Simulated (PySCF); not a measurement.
# BNH4 (SMILES BN): CCSDT/STO-6G

What is the vertical singlet–triplet gap of BNH4 at CCSDT/STO-6G? 

The calculation is run with PySCF 2.14.0.

5 further runs of the same task are left out: 5 set aside as unsound or not needed.

## (1) The molecule

BNH4 has 6 atoms, charge 0, and is taken as a singlet. SMILES: `BN`. The shape is that of a PBE0-D4/def2-TZVP optimisation.

Bond lengths: B1–N2 1.385 Å, B1–H3 1.197 Å, B1–H4 1.197 Å, N2–H5 1.006 Å, N2–H6 1.006 Å. Angles: B1–N2–H5 123.2°, B1–N2–H6 123.2°, N2–B1–H3 119.0°, N2–B1–H4 119.0°, H5–N2–H6 113.5°, H3–B1–H4 122.0°.

## (2) The energy at CCSDT/STO-6G

File job.py:

```python
from pyscf import gto, scf, cc

mol = gto.M(
    atom='''
B       -0.128200      -0.679600      -0.025600
N        0.146100       0.677400       0.010800
H        0.225800      -1.368000       0.887500
H       -0.712000      -1.128700      -0.969200
H       -0.121600       1.313700      -0.720800
H        0.632000       1.121400       0.771300
''',
    max_memory=1860,
    basis='sto-6g',
    verbose=4,
)

mf = scf.RHF(mol)
mf.conv_tol = 1e-10
mf.kernel()
if not mf.converged:
    mf = mf.newton().run(mf.mo_coeff, mf.mo_occ)

mycc = cc.CCSDT(mf, frozen=2)
mycc.kernel()
energy = mycc.e_tot
print('Final energy', energy)
```

Command:

```bash
$ OMP_NUM_THREADS=1 python job.py
```

Standard output:

```text
PySCF version 2.14.0

[INPUT] num. atoms = 6
[INPUT] num. electrons = 16
[INPUT] charge = 0
[INPUT] spin (= nelec alpha-beta = 2S) = 0
[INPUT] symmetry False subgroup None
[INPUT] Mole.unit = angstrom
[INPUT] Symbol           X                Y                Z      unit          X                Y                Z       unit  Magmom
[INPUT]  1 B     -0.128200000000  -0.679600000000  -0.025600000000 AA   -0.242262889169  -1.284257874254  -0.048376988789 Bohr   0.0
[INPUT]  2 N      0.146100000000   0.677400000000   0.010800000000 AA    0.276088986799   1.280100476780   0.020409042145 Bohr   0.0
[INPUT]  3 H      0.225800000000  -1.368000000000   0.887500000000 AA    0.426700158927  -2.585145338405   1.677131935551 Bohr   0.0
[INPUT]  4 H     -0.712000000000  -1.128700000000  -0.969200000000 AA   -1.345485000690  -2.132933876797  -1.831522559928 Bohr   0.0
[INPUT]  5 H     -0.121600000000   1.313700000000  -0.720800000000 AA   -0.229790696747   2.482533209841  -1.362114590586 Bohr   0.0
[INPUT]  6 H      0.632000000000   1.121400000000   0.771300000000 AA    1.194306910725   2.119138876087   1.457545759877 Bohr   0.0

nuclear repulsion = 32.3160930632083
number of shells = 10
number of NR pGTOs = 84
number of NR cGTOs = 14
basis = sto-6g
ecp = {}

[... 35 lines left out ...]
converged SCF energy = -81.2513589208123
[... 16 lines left out ...]
WARN: A large `blksize` is being used, which may cause large memory consumption
[... 3 lines left out ...]
WARN: A large `blksize_oovv` is being used, which may cause large memory consumption
[... 3 lines left out ...]
WARN: A large `blksize_oooo` is being used, which may cause large memory consumption
[... 3 lines left out ...]
Approximate memory usage estimate
    T3 memory                94.5 KB
    R3 memory                94.5 KB
    Symmetrized T3 memory    70.9 KB
    ERIs memory               162 KB
    T1-ERIs memory            162 KB
    Intermediates memory      162 KB
    Block workspace           270 KB
    T3 einsum buffer          270 KB
Init t2, MP2 energy = -81.343010734089  E_corr(MP2) -0.091651813277
Init E_corr(RCCSDT) = -0.0916518132769037
cycle =  1  E_corr(RCCSDT) = -0.108311035105  dE = -1.665922182775e-02  norm(d tamps) = 6.21257790e-02
cycle =  2  E_corr(RCCSDT) = -0.117505297770  dE = -9.194262664980e-03  norm(d tamps) = 2.78290433e-02
cycle =  3  E_corr(RCCSDT) = -0.120677707151  dE = -3.172409381507e-03  norm(d tamps) = 1.39240755e-02
cycle =  4  E_corr(RCCSDT) = -0.123318361134  dE = -2.640653983186e-03  norm(d tamps) = 6.89071205e-03
cycle =  5  E_corr(RCCSDT) = -0.123045912269  dE =  2.724488657298e-04  norm(d tamps) = 1.70462881e-03
cycle =  6  E_corr(RCCSDT) = -0.123038243435  dE =  7.668833858193e-06  norm(d tamps) = 2.27682869e-04
cycle =  7  E_corr(RCCSDT) = -0.123036309063  dE =  1.934371371151e-06  norm(d tamps) = 8.65584039e-05
cycle =  8  E_corr(RCCSDT) = -0.123035452564  dE =  8.564995066934e-07  norm(d tamps) = 1.92384511e-05
cycle =  9  E_corr(RCCSDT) = -0.123035331365  dE =  1.211984147348e-07  norm(d tamps) = 6.31875762e-06
cycle = 10  E_corr(RCCSDT) = -0.123035298340  dE =  3.302496111302e-08  norm(d tamps) = 2.25282153e-06
cycle = 11  E_corr(RCCSDT) = -0.123035323009  dE = -2.466824956804e-08  norm(d tamps) = 5.17129275e-07
RCCSDT converged
E(RCCSDT) = -81.374394243821   E_corr = -0.1230353230087369
E_corr(same-spin) = -0.0109179404655847
E_corr(oppo-spin) = -0.112117382543152
Final energy -81.374394243821
```

It took 0.64 s on 1 thread of Intel Xeon 6975P-C (Granite Rapids), shared host; peak memory 0.11 GiB.

## (3) The triplet at the same level

File job.py:

```python
from pyscf import gto, scf, cc

system = gto.M(
    atom='''
B     -0.128200    -0.679600    -0.025600
N      0.146100     0.677400     0.010800
H      0.225800    -1.368000     0.887500
H     -0.712000    -1.128700    -0.969200
H     -0.121600     1.313700    -0.720800
H      0.632000     1.121400     0.771300
''',
    max_memory=1860,
    basis='sto-6g',
    charge=0,
    spin=2,
    verbose=4,
)

mf = scf.UHF(system)
mf.conv_tol = 1e-10
mf.kernel()
if not mf.converged:
    mf = mf.newton().run(mf.mo_coeff, mf.mo_occ)

mycc = cc.CCSDT(mf, frozen=2)
mycc.kernel()
etot = mycc.e_tot
print('Final energy', etot)
```

Command:

```bash
$ OMP_NUM_THREADS=1 python job.py
```

Standard output:

```text
PySCF version 2.14.0

[INPUT] num. atoms = 6
[INPUT] num. electrons = 16
[INPUT] charge = 0
[INPUT] spin (= nelec alpha-beta = 2S) = 2
[INPUT] symmetry False subgroup None
[INPUT] Mole.unit = angstrom
[INPUT] Symbol           X                Y                Z      unit          X                Y                Z       unit  Magmom
[INPUT]  1 B     -0.128200000000  -0.679600000000  -0.025600000000 AA   -0.242262889169  -1.284257874254  -0.048376988789 Bohr   0.0
[INPUT]  2 N      0.146100000000   0.677400000000   0.010800000000 AA    0.276088986799   1.280100476780   0.020409042145 Bohr   0.0
[INPUT]  3 H      0.225800000000  -1.368000000000   0.887500000000 AA    0.426700158927  -2.585145338405   1.677131935551 Bohr   0.0
[INPUT]  4 H     -0.712000000000  -1.128700000000  -0.969200000000 AA   -1.345485000690  -2.132933876797  -1.831522559928 Bohr   0.0
[INPUT]  5 H     -0.121600000000   1.313700000000  -0.720800000000 AA   -0.229790696747   2.482533209841  -1.362114590586 Bohr   0.0
[INPUT]  6 H      0.632000000000   1.121400000000   0.771300000000 AA    1.194306910725   2.119138876087   1.457545759877 Bohr   0.0

nuclear repulsion = 32.3160930632083
number of shells = 10
number of NR pGTOs = 84
number of NR cGTOs = 14
basis = sto-6g
ecp = {}

[... 20 lines left out ...]
WARN: HOMO 0.20832872431333 >= LUMO -0.285259590842765
[... 42 lines left out ...]
converged SCF energy = -81.0080157792913  <S^2> = 2.0215167  2S+1 = 3.0143103
[... 17 lines left out ...]
WARN: A large `blksize_v_aaa` is being used, which may cause large memory consumption
[... 3 lines left out ...]
WARN: A large `blksize_v_aab` is being used, which may cause large memory consumption
[... 10 lines left out ...]
Init t2, MP2 energy = -0.063780170671884
[... 17 lines left out ...]
UCCSDT converged
[... 3 lines left out ...]
Final energy -81.10279846384482
```

It took 1.2 s on 1 thread of Intel Xeon 6975P-C (Granite Rapids), shared host; peak memory 0.11 GiB.

## (4) Outcome

Level: CCSDT/STO-6G, 2 core orbitals frozen.

| quantity | value |
| --- | --- |
| singlet: total energy | -81.37439 Eh |
| singlet: dipole moment (Hartree–Fock density) | 1.72 D |
| singlet: HOMO energy (Hartree–Fock orbitals) | -10.38 eV |
| singlet: LUMO energy (Hartree–Fock orbitals) | 8.99 eV |
| singlet: HOMO–LUMO gap (Hartree–Fock orbitals) | 19.37 eV |
| singlet: correlation energy (2 core orbitals frozen) | -123.0 mEh |
| singlet: T1 diagnostic | 0.020 |
| triplet: total energy | -81.10280 Eh |
| triplet: dipole moment (Hartree–Fock density) | 6.06 D |
| triplet: HOMO energy (Hartree–Fock orbitals) (highest over α and β) | -2.66 eV |
| triplet: LUMO energy (Hartree–Fock orbitals) (lowest over α and β) | 3.10 eV |
| triplet: correlation energy (2 core orbitals frozen) | -94.8 mEh |
| triplet: ⟨S²⟩ of the reference determinant | 2.022 |
| triplet: T1 diagnostic | 0.006 |
| vertical energy of the triplet above the singlet | 7.390 eV |

At this shape the triplet lies 7.39 eV (713 kJ/mol) above the singlet. In a minimal basis such a difference can be off by several eV, whatever the method. Mulliken charges (triplet) of the mean-field density run from -0.21 on N2 to +0.28 on H5.
